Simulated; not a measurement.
Rutile TiO2 was calculated with r²SCAN (PAW).

A relaxed, unreconstructed slab of the (110) face has 24 atoms, two equal faces of 19.200 Å² each and an energy of -29168.8595 eV. A bulk cell of 12 atoms with the same orientation and in-plane k mesh has -14585.1555 eV. Energies are extrapolated to zero smearing.

Numerical settings: plane-wave cutoff 500 eV, 10×4×1 k mesh (along the axes of the cell as run), gaussian smearing 0.02 eV, scalar-relativistic PAW data made under PBE.

Worked out: γ = (E_slab − N E_bulk per atom)/2A = [-29168.8595 − 24 × (-14585.1555/12)]/(2 × 19.200) = 0.0378 eV/Å². With 16.022 J/m² per eV/Å² this is 0.61 J/m², or 0.73 eV per surface cell and face.
